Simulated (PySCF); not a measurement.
Isomers of C4H7NO, one conformer each. Method: core-valence-separated Tamm–Dancoff BHandHLYP/aug-pcX-1 (pcseg-1 on H) in PySCF, non-relativistic, gas phase, PBE0-D3(BJ)/def2-SVP geometry. The energies are unshifted.

P. `CCOCC#N`
Q. `[H]/N=C\C(=C)OC`

Main lines, eV (oscillator strength):
1. C K: 283.8 (0.059), 284.0 (0.066), 285.4 (0.009), 286.1 (0.028), 286.3 (0.030); N K: 397.0 (0.064), 397.5 (0.063); O K: 533.0 (0.024), 534.3 (0.004), 534.8 (0.028), 535.3 (0.003), 535.4 (0.011)
2. C K: 282.5 (0.052), 282.9 (0.061), 284.3 (0.060), 285.8 (0.008), 286.2 (0.026); N K: 395.6 (0.058), 400.3 (0.014), 402.1 (0.007); O K: 533.2 (0.010), 534.4 (0.015), 534.8 (0.006), 535.7 (0.007), 535.9 (0.007)
Listed: the first five lines at most of each edge with a tenth or more of its strongest line's intensity; roots within 0.03 eV on the same or equivalent atoms are summed. Only the lowest roots were sought, and the top ones are left out.

Question: Which spectrum belongs to which isomer?

Answer: 1 = P, 2 = Q.
- P: first C line listed at 283.8 eV, hole on the nitrile carbon (1s→π*); first N line listed at 397.0 eV, hole on the nitrile nitrogen (1s→π*); first O line listed at 533.0 eV, hole on the ether oxygen.
- Q: first C line listed at 282.5 eV, hole on the terminal =CH2 carbon (1s→π*); first N line listed at 395.6 eV, hole on the imine nitrogen; first O line listed at 533.2 eV, hole on the ether oxygen.

Question: What are the ground-state energies of the isomers at BHandHLYP/aug-pcX-1 (pcseg-1 on H), relative to the lowest?

Answer: P 0.0, Q 38.1 kJ/mol (electronic energies on these geometries, no dispersion or zero-point terms).

Cost: of two timed runs behind this (inputs of 13 atoms), the shorter needed 16 s of wall time and the longer 34 s, on one thread of AMD EPYC 7B13 (where recorded). Some hosts were shared with other jobs, which can slow a run.
